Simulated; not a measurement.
Input file for C3H6OS, SMILES `C=C(S)OC`:

```yaml
crystal:
  periodic: [false, false, false]
  atoms:
    - {symbol: C, position_ang: [0.088953, 1.310932, 0.649928]}
    - {symbol: C, position_ang: [-0.265048, 0.030416, 0.768179]}
    - {symbol: S, position_ang: [-0.895760, -0.601192, 2.284143]}
    - {symbol: O, position_ang: [-0.256879, -0.903564, -0.200785]}
    - {symbol: C, position_ang: [0.243639, -0.502491, -1.458534]}
    - {symbol: H, position_ang: [0.086317, 1.947253, 1.522303]}
    - {symbol: H, position_ang: [0.366815, 1.747973, -0.298385]}
    - {symbol: H, position_ang: [-0.409885, -1.841896, 2.114701]}
    - {symbol: H, position_ang: [0.231029, -1.390787, -2.086994]}
    - {symbol: H, position_ang: [-0.390505, 0.270498, -1.903704]}
    - {symbol: H, position_ang: [1.266925, -0.124043, -1.370254]}
basis:
  gaussian: {orbitals: def2-TZVPP}
correlation: {method: ccsd_t}
```

```sh
$ dft run in.yaml --threads 4 --pin off --events-out ev --progress --plain --max-ram 10444MiB
```

Log, shortened:

```
Functional definition: HF
1482 factors; integrals over basis functions are off by at most 1.1e-3 eV
mean field evaluation 1: about -16038.4563 eV, gradient 3.5e1 eV
mean field evaluation 2: about -16038.7930 eV, gradient 3.5e1 eV
mean field evaluation 4: about -16042.0897 eV, gradient 4.0e0 eV
mean field evaluation 8: about -16042.1595 eV, gradient 4.0e-1 eV
mean field evaluation 16: about -16042.1606 eV, gradient 1.0e-6 eV
mean field -16042.16055261 eV, -589.5385265413 hartree, gradient 1.0e-6 eV, S^2 0.000000; 0 other end points of the search recorded, 0 dependent functions left out
9 core orbitals not correlated: weight in the atoms' cores, before any rotation towards them, 1.000 or more for the frozen orbitals, at most 0.000 for the correlated occupied ones
reference -16042.16055261 eV, -589.5385265413 hartree; 15, 15 occupied and 226, 226 virtual orbitals, 1482 factors
second order -24.81026982 eV of doubles, -0.00000000 eV of singles
cycle   1  -25.17929175 eV  change   -3.7e-1 eV  update   1.1e-1
cycle   2  -25.81695585 eV  change   -6.4e-1 eV  update   3.4e-2
cycle   3  -25.96415133 eV  change   -1.5e-1 eV  update   1.7e-2
cycle   4  -25.95496700 eV  change    9.2e-3 eV  update   4.3e-3
cycle   5  -25.95365682 eV  change    1.3e-3 eV  update   1.9e-3
cycle   6  -25.95432621 eV  change   -6.7e-4 eV  update   5.2e-4
cycle   7  -25.95399793 eV  change    3.3e-4 eV  update   2.0e-4
cycle   8  -25.95396214 eV  change    3.6e-5 eV  update   6.2e-5
cycle   9  -25.95397170 eV  change   -9.6e-6 eV  update   2.6e-5
perturbative correction -1.15522860 eV, -0.0424538679 hartree
Total energy: -16069.26975290 eV, -590.5347712768 hartree
```

Run time 100 s (4 threads of an Arm Neoverse V2 on a shared host); peak host memory 5.5 GiB.

The correlation energy is -27.109 eV, 4.3 % of it from (T); the T1 diagnostic reads 0.0123.
